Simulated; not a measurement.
Input file for the program: R-CCSD(T)/aug-cc-pVTZ on CHN (SMILES C#N) with ghost functions, monomers drawn apart or pushed together.

Input:
```yaml
crystal:
  periodic: [false, false, false]
  atoms:
    - {symbol: C, position_ang: [-0.20891882, -0.25020296, 2.77388020]}
    - {symbol: N, position_ang: [-0.25785510, -0.33697283, 3.91661616]}
    - {symbol: H, position_ang: [-0.16286633, -0.17196751, 1.70053078]}
basis:
  gaussian:
    orbitals: aug-cc-pVTZ
    ghost_atoms:
      - {symbol: O, position_ang: [-0.08341499, -0.07770817, -0.10327484]}
      - {symbol: H, position_ang: [0.70905031, -0.23245263, -0.62766798]}
      - {symbol: H, position_ang: [-0.82821435, -0.23088250, -0.69383275]}
magnetization: {spin_polarized: false}
correlation: {method: ccsd_t, electrons: outside_noble_gas}
scf: {lower_state_search: off}
```

Program output:

```
WARN dft: RAYON_NUM_THREADS=1 ignored (pool sized by the plan → 1); use --threads N
Functional definition: HF
these checks for a lower state are left out or cut short: stability, starts, cluster_reference, orbital_swaps, neighbouring_geometries, increment
integrals: 0.91 GiB planned
1211 factors; integrals over basis functions are off by at most 1.2e-3 eV
mean field: 0.45 GiB planned
mean field evaluation 1: about -2526.2187 eV, gradient 2.9e1 eV
mean field evaluation 2: about -2526.2227 eV, gradient 2.9e1 eV
mean field evaluation 4: about -2528.1727 eV, gradient 2.9e0 eV
mean field evaluation 8: about -2528.2058 eV, gradient 1.5e-4 eV
mean field -2528.20575967 eV, -92.9098479885 hartree, gradient 1.1e-6 eV, S^2 0.000000; 0 other end points of the search recorded, 0 dependent functions left out
2 core orbitals not correlated
reference -2528.20575967 eV, -92.9098479885 hartree; 5, 5 occupied and 200, 200 virtual orbitals, 1211 factors
second order -9.51338139 eV of doubles, -0.00000000 eV of singles
coupled cluster: 1.06 GiB planned
cycle   1  -9.22021552 eV  change    2.9e-1 eV  update   8.1e-2
cycle   2  -9.53989472 eV  change   -3.2e-1 eV  update   2.5e-2
cycle   3  -9.60803573 eV  change   -6.8e-2 eV  update   1.1e-2
cycle   4  -9.60745732 eV  change    5.8e-4 eV  update   2.8e-3
cycle   5  -9.61032564 eV  change   -2.9e-3 eV  update   1.1e-3
cycle   6  -9.61084318 eV  change   -5.2e-4 eV  update   2.6e-4
cycle   7  -9.61085834 eV  change   -1.5e-5 eV  update   7.3e-5
cycle   8  -9.61089660 eV  change   -3.8e-5 eV  update   2.1e-5
cycle   9  -9.61090941 eV  change   -1.3e-5 eV  update   6.9e-6
cycle  10  -9.61090843 eV  change    9.7e-7 eV  update   1.7e-6
perturbative correction -0.49815209 eV, -0.0183067517 hartree
Total energy: -2538.31482020 eV, -93.2813491107 hartree
Checks for a lower state left out: stability, starts, cluster_reference, orbital_swaps, neighbouring_geometries, increment
```

The run converged.

Cost: very roughly 4 core-minutes.
